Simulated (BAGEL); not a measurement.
# C2H3Cl3 (1,1,2-trichloroethane): B3LYP/6-31G(d) (density fitting with cc-pvqz-jkfit, spherical functions)

Aim: the energy change on altering one bond length of C2H3Cl3 (1,1,2-trichloroethane) at B3LYP/6-31G* (density fitting with cc-pvqz-jkfit, spherical functions), from 2 runs. 

The calculation is run with BAGEL 1.2.2.

6 further runs of the same task are left out: 6 that didn't finish.

## 1. The structure to begin with

The species is C2H3Cl3 (8 atoms), meant as a singlet with charge 0. SMILES: `ClCC(Cl)Cl`. The shape is that of a PBE0-D4/def2-TZVP optimisation. This is one conformer, not always the lowest.

Bond lengths: Cl1–C2 1.772 Å, C2–C3 1.510 Å, C3–Cl4 1.765 Å, C3–Cl5 1.776 Å, C2–H6 1.089 Å, C2–H7 1.089 Å, C3–H8 1.087 Å. Some angles: Cl1–C2–C3 111.2°, C2–C3–Cl4 111.9°, C2–C3–Cl5 107.9°, Cl4–C3–Cl5 110.9°, Cl1–C2–H6 107.7°, Cl1–C2–H7 108.5°, C3–C2–H6 109.1°, C3–C2–H7 110.4°, C2–C3–H8 111.7°, Cl4–C3–H8 107.2°.

## 2. The energy at B3LYP/6-31G(d) (density fitting with cc-pvqz-jkfit, spherical functions)

File calc.json:

```json
{ "bagel": [

{
  "title": "molecule",
  "basis": "6-31gs.json",
  "df_basis": "cc-pvqz-jkfit",
  "angstrom": true,
  "geometry": [
    { "atom": "Cl", "xyz": [   -1.675740,   -1.047510,    0.874310 ] },
    { "atom": "C", "xyz": [   -0.760160,    0.199870,    0.011480 ] },
    { "atom": "C", "xyz": [    0.694480,   -0.183730,   -0.121540 ] },
    { "atom": "Cl", "xyz": [    1.509660,   -0.229700,    1.442780 ] },
    { "atom": "Cl", "xyz": [    1.472470,    0.987920,   -1.205610 ] },
    { "atom": "H", "xyz": [   -1.194200,    0.300290,   -0.982150 ] },
    { "atom": "H", "xyz": [   -0.857800,    1.138580,    0.554200 ] },
    { "atom": "H", "xyz": [    0.811260,   -1.165710,   -0.573470 ] }
  ]
},
{
  "title": "ks",
  "xc_func": "b3lyp"
},
{
  "title": "print",
  "file": "orbitals.molden",
  "orbitals": true
}

]}
```

The basis set 6-31G* is read from a file made from the Basis Set Exchange's data (not shown).

The run is started by

```bash
$ BAGEL_NUM_THREADS=1 BAGEL calc.json > calc.out
```

The program printed:

```text
* using 1 threads per process

  ===============================================================
  ===============================================================

  *** Geometry ***

  { "atom" : "Cl", "xyz" : [     -3.166690,     -1.979507,      1.652206 ] },
  { "atom" : "C", "xyz" : [     -1.436494,      0.377700,      0.021694 ] },
  { "atom" : "C", "xyz" : [      1.312377,     -0.347199,     -0.229677 ] },
  { "atom" : "Cl", "xyz" : [      2.852844,     -0.434070,      2.726459 ] },
  { "atom" : "Cl", "xyz" : [      2.782565,      1.866898,     -2.278273 ] },
  { "atom" : "H", "xyz" : [     -2.256711,      0.567466,     -1.855995 ] },
  { "atom" : "H", "xyz" : [     -1.621007,      2.151604,      1.047286 ] },
  { "atom" : "H", "xyz" : [      1.533059,     -2.202873,     -1.083701 ] },

  Number of auxiliary basis functions:      809

  Since a DF basis is specified, we compute 2- and 3-index integrals:
    o Being stored without compression. Storage requirement is 0.050 GB

  Number of basis functions:       88
  Number of electrons      :       66

    * METHOD: MOLECULE                             0.82

  *** Kohn-Sham DFT ***

    * Removing 16933 points whose weight is below 1.00e-10
    * Grid points: 102315

  === Nuclear Repulsion ===
   342.3267611201

       - DIIS with orbital gradients will be used.

  === KS iteration (b3lyp / 6-31gs.json) ===
      0      -1429.28390519          0.13913515           0.63
      1      -1407.55666688          0.14860471           0.61
      2      -1399.86429197          0.14238897           0.63
      3      -1453.07996172          0.07942213           0.58
      4      -1458.20354396          0.02500058           0.60
      5      -1458.33624460          0.01977055           0.62
      6      -1458.58266480          0.00360714           0.59
      7      -1458.59131548          0.00069474           0.62
      8      -1458.59160940          0.00029045           0.59
      9      -1458.59165665          0.00007079           0.61
     10      -1458.59166006          0.00001258           0.62
     11      -1458.59166015          0.00000167           0.58
     12      -1458.59166015          0.00000133           0.61
     13      -1458.59166015          0.00000045           0.62
     14      -1458.59166015          0.00000010           0.59
     15      -1458.59166015          0.00000003           0.63
     16      -1458.59166015          0.00000001           0.57
     17      -1458.59166015          0.00000000           0.59
    * SCF iteration converged.

    * Permanent dipole moment:
           (    0.240280,    -0.093007,     0.470254) a.u.

    * METHOD: KS                                  11.42

    * METHOD: PRINT                                0.01

  ===============================================================
```

Wall time 13 s (1 thread of Arm Neoverse V2, shared host); peak memory 0.49 GiB.

## 3. The distorted shape

File input.json:

```json
{ "bagel": [

{
  "title": "molecule",
  "basis": "6-31gs.json",
  "df_basis": "cc-pvqz-jkfit",
  "angstrom": true,
  "geometry": [
    { "atom": "Cl", "xyz": [      -1.815876,       0.130865,       1.416626 ] },
    { "atom": "C", "xyz": [      -0.900296,       1.378245,       0.553796 ] },
    { "atom": "C", "xyz": [       0.554344,       0.994645,       0.420776 ] },
    { "atom": "Cl", "xyz": [       1.369524,       0.948675,       1.985096 ] },
    { "atom": "Cl", "xyz": [       1.332334,       2.166295,      -0.663294 ] },
    { "atom": "H", "xyz": [      -1.334336,       1.478665,      -0.439834 ] },
    { "atom": "H", "xyz": [      -0.997936,       2.316955,       1.096516 ] },
    { "atom": "H", "xyz": [       0.811260,      -1.165710,      -0.573470 ] }
  ]
},

{
  "title": "ks",
  "xc_func": "b3lyp"
},

{
  "title": "print",
  "file": "orbitals.molden",
  "orbitals": true
}

]}
```

The basis set 6-31G* is read from a file made from the Basis Set Exchange's data (not shown).

The run is started by

```bash
$ BAGEL_NUM_THREADS=1 BAGEL input.json > input.out
```

The program printed:

```text
* using 1 threads per process

  ===============================================================
  ===============================================================

  *** Geometry ***

  { "atom" : "Cl", "xyz" : [     -3.431508,      0.247299,      2.677035 ] },
  { "atom" : "C", "xyz" : [     -1.701313,      2.604506,      1.046523 ] },
  { "atom" : "C", "xyz" : [      1.047558,      1.879607,      0.795151 ] },
  { "atom" : "Cl", "xyz" : [      2.588025,      1.792736,      3.751288 ] },
  { "atom" : "Cl", "xyz" : [      2.517746,      4.093704,     -1.253444 ] },
  { "atom" : "H", "xyz" : [     -2.521530,      2.794272,     -0.831166 ] },
  { "atom" : "H", "xyz" : [     -1.885826,      4.378410,      2.072115 ] },
  { "atom" : "H", "xyz" : [      1.533059,     -2.202873,     -1.083701 ] },

  Number of auxiliary basis functions:      809

  Since a DF basis is specified, we compute 2- and 3-index integrals:
    o Being stored without compression. Storage requirement is 0.050 GB

  Number of basis functions:       88
  Number of electrons      :       66

    * METHOD: MOLECULE                             0.81

  *** Kohn-Sham DFT ***

    * Removing 16008 points whose weight is below 1.00e-10
    * Grid points: 103240

  === Nuclear Repulsion ===
   337.1841737526

       - DIIS with orbital gradients will be used.

  === KS iteration (b3lyp / 6-31gs.json) ===
      0      -1432.62959910          0.12862926           0.64
      1      -1424.49119714          0.13247400           0.63
      2      -1392.14041601          0.13878922           0.57
      3      -1406.98123689          0.15838862           0.59
      4      -1456.35072548          0.04370995           0.62
      5      -1455.78173374          0.04440653           0.59
      6      -1458.13368061          0.01507839           0.62
      7      -1458.29347970          0.01007860           0.54
      8      -1458.34169040          0.00922660           0.61
      9      -1458.41334378          0.00307839           0.59
     10      -1458.42027304          0.00134649           0.60
     11      -1458.42208208          0.00024942           0.62
     12      -1458.42214391          0.00009585           0.56
     13      -1458.42215557          0.00001474           0.60
     14      -1458.42215588          0.00000520           0.63
     15      -1458.42215590          0.00000181           0.59
     16      -1458.42215590          0.00000051           0.62
     17      -1458.42215590          0.00000022           0.61
     18      -1458.42215590          0.00000013           0.61
     19      -1458.42215590          0.00000012           0.63
     20      -1458.42215590          0.00000002           0.58
     21      -1458.42215590          0.00000001           0.60
    * SCF iteration converged.

    * Permanent dipole moment:
           (    0.199780,    -0.650927,     0.190882) a.u.

    * METHOD: KS                                  13.73

    * METHOD: PRINT                                0.01

  ===============================================================
```

Wall time 15 s (1 thread of Arm Neoverse V2, shared host); peak memory 0.5 GiB.

## 4. Outcome

At B3LYP/6-31G* (density fitting with cc-pvqz-jkfit, spherical functions):

| quantity | value |
| --- | --- |
| first shape: total energy | -1458.59166 Eh |
| first shape: dipole moment | 1.36 D |
| first shape: HOMO energy | -8.42 eV |
| first shape: LUMO energy | -0.36 eV |
| first shape: HOMO–LUMO gap | 8.06 eV |
| distorted shape: total energy | -1458.42216 Eh |
| distorted shape: dipole moment | 1.80 D |
| distorted shape: HOMO energy | -7.11 eV |
| distorted shape: LUMO energy | -3.93 eV |
| distorted shape: HOMO–LUMO gap | 3.18 eV |
| energy change with the C3–H8 bond stretched from 1.087 to 2.392 Å | 4.612 eV |

**Reading.** One bond (distorted shape) is far stretched, which a spin-restricted single reference describes badly; a broken-symmetry solution may lie lower. With the C3–H8 bond stretched from 1.087 to 2.392 Å the energy rises by 4.61 eV (106 kcal/mol). The first shape isn't relaxed at this level, so the change isn't measured from a minimum. A restricted reference can't describe the breaking bond well at this length.
